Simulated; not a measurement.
Four-centre ligand exchange

Start structure (CH₇AlS, singlet), relaxed at PBE0-D4/def2-TZVP:

Al1  (-0.849, 0.255, -1.158)
S2  (0.489, 1.872, -1.790)
H3  (-0.643, -1.139, -1.870)
H4  (-2.046, 0.600, -0.185)
H5  (0.962, -0.039, 0.575)
C6  (0.627, -0.875, 1.198)
H7  (-0.103, 2.787, -1.004)
H8  (1.355, -1.680, 1.111)
H9  (-0.352, -1.254, 0.895)
H10  (0.560, -0.528, 2.228)
(Å)

The step: AlH₃S ([AlH2][SH]) + CH₄ → CH₅Al ([CH3][AlH2]) + H₂S (still joined by a long Al–S bond); bonds formed: Al1–C6, S2–H5; bonds broken: H5–C6; bonds weakened to dative contacts: Al1–S2. Computed with an electronic-structure code (basis: def2-TZVPP and def2-QZVPP); correlated methods freeze the cores. Extrapolation: Hartree–Fock as exp(−7.88 √X), correlation as X^−2.97. Energies below are by CCSD(T) at an estimated basis limit (MP2 extrapolated from triple and quadruple zeta, plus CCSD(T) − MP2 in triple zeta).

Q: What are the electronic barrier and the energy of the step, from the start structure to the end structure? (An estimate is asked for; the value comes from the calculation.)

A: The calculation gives: Barrier 161.1 kJ/mol; step energy 85.7 kJ/mol (uphill); reverse barrier, their difference, 75.5 kJ/mol. Barrier and step energy count from the start structure, the reverse barrier from the end structure.

The saddle point: One imaginary mode of 1004i cm⁻¹.
```csv
pair,start (Å),saddle (Å),end (Å)
Al1–C6,3.00,2.09,1.97
S2–H5,3.08,1.58,1.34
Al1–S2,2.19,2.42,2.55
H5–C6,1.10,1.57,3.43
```

Zero-point energy (harmonic, PBE0-D4): ZPE is 180.8 kJ/mol at the start and 170.4 kJ/mol at the saddle, so the barrier goes from 161.1 to 150.8 kJ/mol.

The T1 diagnostic stays at or below 0.011. The start structure is not quite a true minimum (one mode of 60i cm⁻¹).

Labels in which every atom is bracketed show which atoms are joined, not bond orders.

For scale, one of the runs: CCSD(T)/def2-TZVPP, 213 basis functions, launched by `dft run in.yaml --threads 2 --pin off --events-out ev --progress --plain --max-ram 4352MiB`. The run took 92 s on 2 CPU threads of an Arm Neoverse N1 (shared host), with 2.8 GiB of host memory at its peak.
